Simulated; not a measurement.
Relaxation of C₂H₄OS (8 atoms, charge 0, multiplicity 1), to a largest force component of 0.02 eV/Å in at most 50 steps.

Method: RKS PBE-D4/def2-SVP.

```xyz
8
Properties=species:S:1:pos:R:3:forces:R:3
S -1.556 0.228 -0.938 -3.28 0.65 -2.57
C -0.017 0.555 -0.336 3.49 -1.64 -0.98
C 0.765 -0.550 0.263 3.81 1.42 -3.01
O 0.192 0.427 1.081 -2.81 0.19 4.95
H -2.172 -0.075 0.198 -0.01 -0.45 0.94
H 0.527 1.386 -0.809 -0.08 0.49 0.12
H 0.510 0.609 2.001 0.76 1.31 0.13
H 0.448 -1.545 0.261 -1.88 -1.97 0.43
```

Question: Where does it end, and by what steps?

Answer: It converged. After 11 steps the energy has fallen by 2.538 eV; H5 moved furthest, 0.87 Å.

```
step  energy less start (eV)  largest force component (eV/Å)  accepted
   0                  0.0000                           4.950       yes
   1                 -1.1412                           4.173       yes
   2                 -1.7846                           2.503       yes
   3                 -2.1372                           1.836       yes
   4                 -2.3358                           1.832       yes
   5                 -2.4737                           0.976       yes
   6                 -2.4860                           0.432       yes
   7                 -2.5324                           0.276       yes
   8                 -2.5277                           0.296        no
   9                 -2.5380                           0.071       yes
  10                 -2.5383                           0.024       yes
  11                 -2.5383                           0.011       yes
```

```xyz
8
Properties=species:S:1:pos:R:3
S -1.710 0.590 -0.732
C -0.003 0.501 -0.166
C 0.795 -0.670 0.233
O 0.120 0.469 1.359
H -2.024 -0.693 -0.396
H 0.511 1.394 -0.578
H 0.941 0.950 1.599
H 0.067 -1.505 0.401
```

Whether the end is a true minimum wasn't checked by a vibrational analysis.

Time of the run: 27 s on 1 thread of Arm Neoverse V2 (shared host), peak memory 0.25 GiB.
